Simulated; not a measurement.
Species: CF2 (charge 0, singlet). 
Structure (B3LYP-D3(BJ)/def2-TZVP minimum search):
SMILES: F[C]F
```xyz
3

F     -1.0201    -0.2528     0.0305
C     -0.0313     0.5961     0.0011
F      1.0410    -0.1446    -0.0312
```

Parts of the frozen-core correlation energy in cc-pVDZ (hartree). Frozen orbitals: 3; correlated occupied orbitals by spin: 9 and 9; virtual: 30 and 30. No spin-orbit coupling. No relativistic terms. The restricted reference is unstable.

```json
[
 {"term": "reference (HF)", "value": "-236.67267"},
 {"term": "MP2 opposite-spin", "value": "___"},
 {"term": "MP2 same-spin", "value": "___"},
 {"term": "CCSD correlation", "value": "___"},
 {"term": "(T)", "value": "-0.01219"},
 {"term": "CCSDT minus CCSD(T)", "value": "-0.00069"},
 {"term": "T1 diagnostic", "value": "0.018"},
 {"term": "largest doubles amplitude", "value": "0.097"}
]
```

Question: Fill in the missing entries.

Answer: 
- MP2 opposite-spin, value: -0.35341
- MP2 same-spin, value: -0.13102
- CCSD correlation, value: -0.49848
